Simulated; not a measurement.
CH$_{5}$Si, charge -1, singlet, geometry from GFN2-xTB of the parent state (a state made from the parent by changing its charge) (a gas-phase anion, which may not be bound at this level); SVWN5/6-31G.

The input:
Input:
```yaml
crystal:
  periodic: [false, false, false]
  atoms:
    - {symbol: C, position_ang: [-0.00961888, 0.08558394, -1.20792711]}
    - {symbol: Si, position_ang: [0.00693370, 0.02337297, 0.68442733]}
    - {symbol: H, position_ang: [-0.03432110, -0.91899655, -1.62856536]}
    - {symbol: H, position_ang: [-0.87992760, 0.61839322, -1.58117006]}
    - {symbol: H, position_ang: [0.87474746, 0.58217174, -1.59770913]}
    - {symbol: H, position_ang: [-1.21559465, -0.53605201, 1.24797082]}
    - {symbol: H, position_ang: [1.21573735, -0.58624162, 1.22505378]}
basis:
  gaussian:
    orbitals: 6-31G
hamiltonian:
  xc: {name: SVWN5}
total_charge: -1
```

Output, abridged:

```
Functional definition: SVWN5
427 factors; integrals over basis functions are off by at most 2.1e-4 eV
mean field evaluation 1: about -8949.0088 eV, gradient 2.2e1 eV
mean field evaluation 2: about -8947.9529 eV, gradient 3.1e1 eV
mean field evaluation 4: about -8950.5149 eV, gradient 4.6e-1 eV
mean field evaluation 8: about -8950.5054 eV, gradient 5.1e-3 eV
mean field -8950.50543817 eV, -328.9250079823 hartree, gradient 3.3e-5 eV, S^2 0.000000; 0 other end points of the search recorded, 0 dependent functions left out
reference -8950.50546496 eV, -328.9250089669 hartree; 13, 13 occupied and 19, 19 virtual orbitals, 427 factors
Total energy: -8950.50546496 eV, -328.9250089669 hartree
```
